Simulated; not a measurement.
A nudged elastic band was laid between two geometries of CH₆SSi (9 atoms, charge 0, multiplicity 1).

Theory: RKS PBE0-D4/6-31G* in the program.

```json
{"movable images": "9", "climbing image": "yes", "spring": "5.0 eV/Å²", "optimiser": "quadratic models (default)", "start path": "through a guess of the saddle point", "force threshold": "0.03 eV/Å", "iteration limit": "59", "end points": "relaxed"}
```

Image 0:

```xyz
9
Properties=species:S:1:pos:R:3
Si -0.482 0.633 -0.080
S 0.887 1.396 -1.556
C -0.085 -1.127 0.433
H -0.091 -1.795 -0.433
H -1.802 0.716 -0.760
H -0.493 1.521 1.117
H 1.988 1.335 -0.782
H 0.902 -1.189 0.905
H -0.825 -1.490 1.156
```

Image 10:

```xyz
9
Properties=species:S:1:pos:R:3
Si -1.394 0.472 0.802
S 1.814 0.136 -2.169
C -0.332 -0.869 0.761
H 0.955 -0.094 -1.147
H -2.631 0.531 -0.009
H -1.110 1.682 1.608
H 2.672 0.814 -1.384
H 0.570 -0.914 1.365
H -0.543 -1.759 0.173
```

**Question.** Which bonds break or form, and what moves?

**Answer.** Bonds broken: Si1–S2, C3–H4. Bonds formed: S2–H4. CH6SSi becomes CH4Si + H2S.

**Question.** Give the energies along the band, and the barrier.

**Answer.** The run converged. The highest image is number 6 of 0 to 10, 3.56 eV above the first end and 0.49 eV above the last; the last end lies 3.07 eV above the first. Neighbouring images differ by up to 1.6 eV, so the band resolves the path poorly. A vibrational analysis at the climbing image gives one clearly imaginary mode, 1007i cm⁻¹: a first-order saddle point. The orbitals stay closed-shell, which can raise the energy where a bond breaks towards radicals; this wasn't checked here.

| image | path coordinate (Å) | energy (eV) | Si1–S2 (Å) | C3–H4 (Å) | S2–H4 (Å) |
| --- | --- | --- | --- | --- | --- |
| 0 | 0.00 | 0.00 | 2.15 | 1.09 | 3.52 |
| 1 | 0.51 | 0.01 | 2.15 | 1.09 | 3.39 |
| 2 | 1.01 | 0.04 | 2.15 | 1.09 | 3.28 |
| 3 | 1.52 | 0.08 | 2.16 | 1.09 | 3.07 |
| 4 | 2.03 | 0.41 | 2.20 | 1.10 | 2.50 |
| 5 | 2.54 | 1.91 | 2.40 | 1.28 | 1.95 |
| 6 | 3.04 | 3.56 | 2.66 | 1.82 | 1.50 |
| 7 | 3.75 | 3.16 | 3.27 | 2.49 | 1.36 |
| 8 | 4.45 | 3.09 | 3.85 | 2.73 | 1.35 |
| 9 | 5.16 | 3.08 | 4.16 | 2.56 | 1.35 |
| 10 | 5.86 | 3.07 | 4.38 | 2.43 | 1.35 |

**Question.** What is the geometry of the highest image?

**Answer.** 
```xyz
9
Properties=species:S:1:pos:R:3
Si -0.788 0.524 0.336
S 0.898 0.633 -1.717
C -0.203 -1.071 0.705
H 0.698 -0.525 -0.782
H -1.998 0.764 -0.486
H -0.280 1.744 1.012
H 1.911 1.115 -0.971
H 0.528 -1.231 1.494
H -0.766 -1.953 0.409
```

Time of the run: 5.8 min on 1 thread of Arm Neoverse V1 (shared host), peak memory 0.24 GiB.
